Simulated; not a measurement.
**Energy profile**

The step: C₂H₄O (CC=O) + H₂O → C₂H₄O (C=CO) + H₂O; bonds formed: H1–O7, O5–H6; bonds broken: H1–C2, H6–O7 (atoms numbered as in the saddle structure below).

H1  (-0.441, -0.814, 0.192)
C2  (0.910, -0.532, -0.275)
C3  (0.762, 0.831, 0.008)
H4  (1.555, 1.368, 0.547)
O5  (-0.309, 1.474, -0.198)
H6  (-1.193, 0.548, -0.144)
O7  (-1.606, -0.503, 0.099)
H8  (1.826, -1.013, 0.044)
H9  (0.526, -0.879, -1.234)
H10  (-2.030, -0.479, 0.963)
(Å)

Electronic energies by CCSD(T) at an estimated basis limit (MP2 extrapolated from triple and quadruple zeta, plus CCSD(T) − MP2 in triple zeta), on PBE0-D4/def2-TZVP structures; C₂H₆O₂, singlet; no counterpoise correction. Computed with an electronic-structure code (basis: def2-TZVPP and def2-QZVPP); correlated methods freeze the cores. Extrapolation: Hartree–Fock as exp(−7.88 √X), correlation as X^−2.97.

Question: Give the profile in eV, counted from the separated reactants. (To be estimated.)

Answer: By the calculation:
```tsv
point	eV
separated: C₂H₄O (linked as [CH3][CH][O]; H1, C2, C3, H4, O5, H8, H9; singlet) + H₂O (H6, O7, H10; singlet)	0.000
start structure	-0.273
saddle	1.624
end structure	0.112
separated: H₂O (H1, O7, H10; singlet) + C₂H₄O (linked as [CH2][CH][OH]; C2, C3, H4, O5, H6, H8, H9; singlet)	0.385
```

No T1 diagnostic of these runs exceeds 0.017.

For scale, one of the runs: CCSD(T)/def2-TZVPP, 208 basis functions (an equivalent command: `dft run in.yaml --threads 4`). Hardware: 4 CPU threads, shared host. Wall time 42 s; peak host memory 3.1 GiB.
